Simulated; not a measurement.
Chalcopyrite AgGaSe2, treated with PBE-D4 (PAW).

Settings: plane-wave cutoff 520 eV, 8×8×8 k mesh, Fermi–Dirac smearing 0.01 eV, no spin polarisation, scalar-relativistic PAW data made under PBE.

Shape and atoms are relaxed at each volume.

Pressure at four volumes; x = ln(V/24.543 Å³). One pressure is withheld.

```
V (Å³/atom)        x  P (GPa)
-----------  -------  -------
23.561       -0.0408     2.61
24.543        0.0000     0.00
25.033        0.0198    -1.10
25.524        0.0392        ?
```

Problem. Pass a parabola P(x) through the three rows shown, estimate the bulk modulus and its pressure derivative near zero pressure, and predict the withheld pressure.

Solution. Slopes between the rows: (0.00 − (2.61))/(0.0000 − (-0.0408)) = -63.97 and (-1.10 − (0.00))/(0.0198 − (0.0000)) = -55.56 GPa. Their difference over the span 0.0606 is c = 8.41/0.0606 = 138.8 GPa, so P(x) = 2.61 + (-63.97)(x − (-0.0408)) + 138.8 (x − (-0.0408))(x − (0.0000)). At the middle row B = −dP/dx = −[-63.97 + 138.8 × 0.0408] = 58.3 GPa, and B′ = dB/dP = 2c/B = 4.8. At x = 0.0392 the parabola gives -2.07 GPa; the run gives -2.08 GPa. The Birch–Murnaghan fit to the energies at all volumes has B0 = 58.1 GPa and B′ = 4.7.
